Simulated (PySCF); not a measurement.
# triplet C3H7Cl at 6 levels

Wanted: a comparison of 6 runs (UB2PLYP/6-31G*, UBHLYP/6-31G*, UBLYP/6-31G*, UCAM-B3LYP/6-31G*, UPBE/6-31G*, USCS-MP2/6-31G*) of triplet C3H7Cl. The job is set up through a Python script.

Program for the calculation: PySCF 2.14.0.

1 further run of the same task is left out (set aside as unsound or not needed).

### Step 1. The molecule

C3H7Cl has 11 atoms, charge 0, and is taken as a triplet. SMILES of the parent species: `CCCCl`. Geometry: relaxed at PBE0-D4/def2-TZVP. This is one conformer, not always the lowest. That shape belongs to the parent species and isn't relaxed for this state.

Bond lengths: C1–C2 1.517 Å, C2–C3 1.511 Å, C3–Cl4 1.790 Å, C1–H5 1.091 Å, C1–H6 1.092 Å, C1–H7 1.094 Å, C2–H8 1.094 Å, C2–H9 1.097 Å, C3–H10 1.089 Å, C3–H11 1.091 Å. Some angles: C1–C2–C3 114.0°, C2–C3–Cl4 112.2°, C1–C2–H8 110.4°, C1–C2–H9 109.9°, C3–C2–H8 109.0°, C3–C2–H9 106.7°, C2–C1–H5 111.0°, C2–C1–H6 111.0°, C2–C1–H7 111.1°, C2–C3–H10 111.6°.

### Step 2. The energy at UB2PLYP/6-31G(d) (spherical functions) (run 1)

Input file calc.py:

```python
from pyscf import gto, dft, mp

mol = gto.Mole()
mol.atom = '''
C     -0.811400     1.004000     0.042600
C     -0.136300    -0.246800     0.573600
C      0.973200    -0.768100    -0.310500
Cl     0.367700    -1.319700    -1.901800
H     -1.275800     0.816000    -0.927000
H     -1.588000     1.349300     0.727700
H     -0.090500     1.816700    -0.083200
H     -0.872100    -1.041800     0.726600
H      0.310900    -0.042500     1.554000
H      1.471500    -1.627200     0.136700
H      1.716000     0.003200    -0.518100
'''
mol.charge = 0
mol.verbose = 3
mol.spin = 2
mol.max_memory = 1860
mol.basis = '6-31g*'
mol.build()

mf = dft.UKS(mol, xc='0.53*HF + 0.47*B88, 0.73*LYP')
mf.conv_tol = 1e-10
mf.grids.level = 5
mf.kernel()
if not mf.converged:
    mf = mf.newton().run(mf.mo_coeff, mf.mo_occ)

pt = mp.MP2(mf, frozen=8).run()
etot = mf.e_tot + 0.27 * pt.e_corr
print('PT2 part  %.8f' % (0.27 * pt.e_corr))
print('Final energy', etot)
```

The run is started by

```
OMP_NUM_THREADS=1 python calc.py
```

Output:

```text
WARN: HOMO 0.0182570267343212 >= LUMO -0.348972175648316

WARN: HOMO -0.0540491763372071 >= LUMO -0.156542045728327

WARN: HOMO -0.0831674548249905 >= LUMO -0.179985672149319

WARN: HOMO -0.0930535957189633 >= LUMO -0.162064306343383

WARN: HOMO -0.0909364784271638 >= LUMO -0.155758049333917

WARN: HOMO -0.0943632006453017 >= LUMO -0.15612307146496

WARN: HOMO -0.0942845361487468 >= LUMO -0.155979383431572

WARN: HOMO -0.0942791618688652 >= LUMO -0.155935325326938

WARN: HOMO -0.0943629040777787 >= LUMO -0.155938316368134

WARN: HOMO -0.0943451553171082 >= LUMO -0.155919215639523

WARN: HOMO -0.0943471274140641 >= LUMO -0.155914051623951

WARN: HOMO -0.0943530891574342 >= LUMO -0.155918733994593

WARN: HOMO -0.0943529523598268 >= LUMO -0.155917077424557

WARN: HOMO -0.0943501734809411 >= LUMO -0.155915450812954

WARN: HOMO -0.0943523411217315 >= LUMO -0.155918369439949

WARN: HOMO -0.0943471763930295 >= LUMO -0.155915436675441

WARN: HOMO -0.0943457473561269 >= LUMO -0.155908259166027

WARN: HOMO -0.0943433367499797 >= LUMO -0.155880138045675

WARN: HOMO -0.094339140523132 >= LUMO -0.155871678832602

WARN: HOMO -0.0943391236418911 >= LUMO -0.15589698975245

WARN: HOMO -0.0943375753746332 >= LUMO -0.155895219146604

WARN: HOMO -0.0943368719075219 >= LUMO -0.155903062431631

WARN: HOMO -0.0943367451652111 >= LUMO -0.155904773463193

WARN: HOMO -0.094336902185832 >= LUMO -0.155903519791619

converged SCF energy = -577.974792429736  <S^2> = 2.0067064  2S+1 = 3.0044676
E(UMP2) = -578.592511051971  E_corr = -0.617718622235129
E(SCS-UMP2) = -578.58423471118  E_corr = -0.609442281444041
PT2 part  -0.16678403
Final energy -578.1415764577398
```

It took 57 s on 1 thread of Arm Neoverse V2, shared host; peak memory 0.4 GiB.

### Step 3. The energy at UBHLYP/6-31G(d) (spherical functions) (run 2)

Input file calc.py:

```python
from pyscf import gto, dft

mol = gto.M(
    atom=[
    ('C', (-0.811400, 1.004000, 0.042600)),
    ('C', (-0.136300, -0.246800, 0.573600)),
    ('C', (0.973200, -0.768100, -0.310500)),
    ('Cl', (0.367700, -1.319700, -1.901800)),
    ('H', (-1.275800, 0.816000, -0.927000)),
    ('H', (-1.588000, 1.349300, 0.727700)),
    ('H', (-0.090500, 1.816700, -0.083200)),
    ('H', (-0.872100, -1.041800, 0.726600)),
    ('H', (0.310900, -0.042500, 1.554000)),
    ('H', (1.471500, -1.627200, 0.136700)),
    ('H', (1.716000, 0.003200, -0.518100)),
],
    basis='6-31g*',
    verbose=3,
    max_memory=1860,
    spin=2,
    charge=0,
)

mf = dft.UKS(mol, xc='bhandhlyp')
mf.grids.level = 5
mf.conv_tol = 1e-10
mf.kernel()
if not mf.converged:
    mf = mf.newton().run(mf.mo_coeff, mf.mo_occ)

energy = mf.e_tot
print(f'total energy: {energy:.8f} hartree')
```

The run is started by

```
OMP_NUM_THREADS=1 python calc.py
```

Output:

```text
WARN: HOMO 0.00504632991946563 >= LUMO -0.356921703170863

WARN: HOMO -0.0539554382899889 >= LUMO -0.166208739359734

WARN: HOMO -0.0856956972251042 >= LUMO -0.193020159937188

WARN: HOMO -0.0938100181967889 >= LUMO -0.177338556182113

WARN: HOMO -0.0920129262942702 >= LUMO -0.17252482895613

WARN: HOMO -0.09505395096682 >= LUMO -0.173040937554674

WARN: HOMO -0.0949978825588524 >= LUMO -0.173023161408489

WARN: HOMO -0.0949536959078845 >= LUMO -0.172974894576097

WARN: HOMO -0.0950341979586726 >= LUMO -0.173002684969175

WARN: HOMO -0.0950204395252445 >= LUMO -0.172983217165464

WARN: HOMO -0.0950216559333734 >= LUMO -0.17297710469703

WARN: HOMO -0.0950247366868244 >= LUMO -0.172978710808652

WARN: HOMO -0.0950259580127155 >= LUMO -0.172978307443624

WARN: HOMO -0.0950230700464303 >= LUMO -0.172975173539897

WARN: HOMO -0.0950249223539421 >= LUMO -0.172976850168893

WARN: HOMO -0.095016123931797 >= LUMO -0.172968796284772

WARN: HOMO -0.0950152754329783 >= LUMO -0.172943943105028

WARN: HOMO -0.0950121334516374 >= LUMO -0.172932577593781

WARN: HOMO -0.0950096928710944 >= LUMO -0.172947795701475

WARN: HOMO -0.0950099973775833 >= LUMO -0.172962215416128

WARN: HOMO -0.0950088925321104 >= LUMO -0.172958380274196

WARN: HOMO -0.0950086474214538 >= LUMO -0.172962483419359

WARN: HOMO -0.0950085631657496 >= LUMO -0.172962936074863

converged SCF energy = -578.376774261941  <S^2> = 2.0059063  2S+1 = 3.0039349
total energy: -578.37677426 hartree
```

Wall time 55 s (1 thread of Arm Neoverse V2, shared host); peak memory 0.4 GiB.

Runs 3 to 5 aren't shown in full; the table further down has their settings and results.

### Step 4. A single-point energy at USCS-MP2/6-31G(d) (spherical functions) (run 6)

Input file run.py:

```python
from pyscf import gto, mp

mol = gto.M(
    atom='''
C     -0.811400     1.004000     0.042600
C     -0.136300    -0.246800     0.573600
C      0.973200    -0.768100    -0.310500
Cl     0.367700    -1.319700    -1.901800
H     -1.275800     0.816000    -0.927000
H     -1.588000     1.349300     0.727700
H     -0.090500     1.816700    -0.083200
H     -0.872100    -1.041800     0.726600
H      0.310900    -0.042500     1.554000
H      1.471500    -1.627200     0.136700
H      1.716000     0.003200    -0.518100
''',
    basis='6-31g*',
    spin=2,
    max_memory=1860,
    verbose=3,
)

calc0 = mol.UHF()
calc0.conv_tol = 1e-10
calc0.kernel()
if not calc0.converged:
    calc0 = calc0.newton().run(calc0.mo_coeff, calc0.mo_occ)

pt = mp.MP2(calc0, frozen=8).run()
e_tot = calc0.e_tot + 1.2 * pt.e_corr_os + pt.e_corr_ss / 3
print('E = %.10f Eh' % e_tot)
```

The run is started by

```
OMP_NUM_THREADS=1 python run.py
```

Output:

```text
WARN: HOMO 0.0910680316179859 >= LUMO -0.346405554076325

WARN: HOMO -0.108535920878982 >= LUMO -0.14898103317021

converged SCF energy = -576.90778193501  <S^2> = 2.0141625  2S+1 = 3.0094269
E(UMP2) = -577.409834159532  E_corr = -0.502052224521609
E(SCS-UMP2) = -577.404235730661  E_corr = -0.496453795651413
E = -577.4042357307 Eh
```

Run time: 3.3 s. Hardware: 1 thread of Arm Neoverse V2, shared host; peak memory 0.17 GiB.

### Step 5. All runs side by side

| run | level | frozen core orbitals | integration grid | energy (Eh) | dipole moment (D) of the reference | HOMO energy (eV) | ⟨S²⟩ | wall time |
| --- | --- | --- | --- | --- | --- | --- | --- | --- |
| 1 | UB2PLYP/6-31G* (spherical functions) | 8 | 5 | -578.141576 | 0.57 | -2.57 | 2.007 | 57 s |
| 2 | UBHLYP/6-31G* (spherical functions) | – | 5 | -578.376774 | 0.62 | -2.59 | 2.006 | 55 s |
| 3 | UBLYP/6-31G* (spherical functions) | – | 5 | -578.373543 | 1.31 | -0.03 | 2.002 | 43 s |
| 4 | UCAM-B3LYP/6-31G* (spherical functions) | – | 5 | -578.392020 | 0.78 | -2.71 | 2.004 | 74 s |
| 5 | UPBE/6-31G* (spherical functions) | – | 5 | -578.099984 | 1.37 | -0.20 | 2.002 | 43 s |
| 6 | USCS-MP2/6-31G* (spherical functions) | 8 | – | -577.404236 | 0.38 | -4.55 | 2.014 | 3.3 s |

### Step 6. What came out

| quantity | value |
| --- | --- |
| run 6: total energy | -577.40424 Eh |
| run 6: dipole moment (Hartree–Fock density) | 0.38 D |
| run 6: HOMO energy (Hartree–Fock orbitals) (highest over α and β) | -4.55 eV |
| run 6: LUMO energy (Hartree–Fock orbitals) (lowest over α and β) | -1.02 eV |
| run 6: correlation energy (8 core orbitals frozen) | -496.5 mEh |
| run 6: ⟨S²⟩ of the reference determinant | 2.014 |

In words: Over runs 1, 2, 3, 4, 5 the dipole moment (its size) runs from 0.57 D (UB2PLYP/6-31G*) to 1.37 D (UPBE/6-31G*). A double hybrid's value is that of its SCF part. Totals of different functionals can't be ranked against each other. All runs together took 4.6 min, the longest 74 s.
